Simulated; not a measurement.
**BSiH₅ (singlet): trial inputs and their diagnosis at distance B1–H4 along a hydrogen transfer = 1.486 Å**

2 inputs are run for BSiH₅ (singlet) as typed; the log has to tell whether the result can be used and what must change.

Method: the settings change from run to run; program: unnamed code, Gaussian basis.

## (1) The system

The geometry derives from fragments relaxed apart (PBE0/def2-TZVP) and kept rigid, so it is no stationary point. A hydrogen atom is moved between rigid fragments.

7 atoms, charge 0, spin multiplicity 1.

Atoms are counted from 1 here; the program's logs count them from 0.

Bond lengths: B1–H2 1.193 Å, B1–H3 1.193 Å, H4–Si5 1.557 Å, Si5–H6 1.526 Å, Si5–H7 1.526 Å. Angles: H2–B1–H3 120.0°, H4–Si5–H6 113.7°, H4–Si5–H7 113.7°, H6–Si5–H7 91.2°.

As a file:

```
B    -2.1196    0.0401    0.0000
H    -2.7163    1.0737    0.0000
H    -2.7163   -0.9935    0.0000
H    -0.6336    0.0401    0.0000
Si    0.9234    0.0401    0.0000
H     1.5356   -0.8342    1.0900
H     1.5356   -0.8342   -1.0900
```

## (2) Attempt 1

in.yaml reads:

```yaml
crystal:
  periodic: [false, false, false]
  atoms:
    - {symbol: B, position_ang: [-2.119606, 0.040114, 0.000000]}
    - {symbol: H, position_ang: [-2.716339, 1.073685, 0.000000]}
    - {symbol: H, position_ang: [-2.716340, -0.993457, 0.000000]}
    - {symbol: H, position_ang: [-0.633606, 0.040114, 0.000000]}
    - {symbol: Si, position_ang: [0.923394, 0.040114, 0.000000]}
    - {symbol: H, position_ang: [1.535574, -0.834170, 1.090012]}
    - {symbol: H, position_ang: [1.535574, -0.834170, -1.090012]}
basis:
  gaussian: {orbitals: def2-TZVP}
correlation: {method: fic_mrcisd_q, electrons: outside_noble_gas, active_space: {window: {electrons: 2, orbitals: 2}, places: [1, 2]}}
scf: {lower_state_search: light}
```

Launch:

```bash
$ dft run in.yaml --threads 1 --pin off --events-out ev --progress --plain --max-ram 2393MiB
```

The log of the run:

```text
Error: invalid value for `correlation.active_space`: name one of window, places and ras
```

Wall time 0.03 s (1 thread of Arm Neoverse V2, shared host).

**Diagnosis.** The run was refused. The active space is defined twice. To mend it, keep one definition.

## (3) Attempt 2

in.yaml reads:

```yaml
crystal:
  periodic: [false, false, false]
  atoms:
    - {symbol: B, position_ang: [-2.119606, 0.040114, 0.000000]}
    - {symbol: H, position_ang: [-2.716339, 1.073685, 0.000000]}
    - {symbol: H, position_ang: [-2.716340, -0.993457, 0.000000]}
    - {symbol: H, position_ang: [-0.633606, 0.040114, 0.000000]}
    - {symbol: Si, position_ang: [0.923394, 0.040114, 0.000000]}
    - {symbol: H, position_ang: [1.535574, -0.834170, 1.090012]}
    - {symbol: H, position_ang: [1.535574, -0.834170, -1.090012]}
basis:
  gaussian: {orbitals: def2-SVP}
correlation: {method: fic_mrcisd_q, electrons: outside_noble_gas, active_space: {window: {electrons: 2, orbitals: 2}, places: [1, 2]}}
accuracy: high
```

Same command.

The log of the run:

```text
Error: invalid value for `correlation.active_space`: name one of window, places and ras
```

Wall time 0.03 s (1 thread of Arm Neoverse V2, shared host).

Diagnosis: The run was refused. The active space is defined twice. Cure: keep one definition.

## (4) Summary

```
attempt                    level    ended                              cause    time
      1  MRCISD+Q(2,2)/def2-TZVP  refused  the active space is defined twice  0.03 s
      2   MRCISD+Q(2,2)/def2-SVP  refused  the active space is defined twice  0.03 s
```

2 refused.
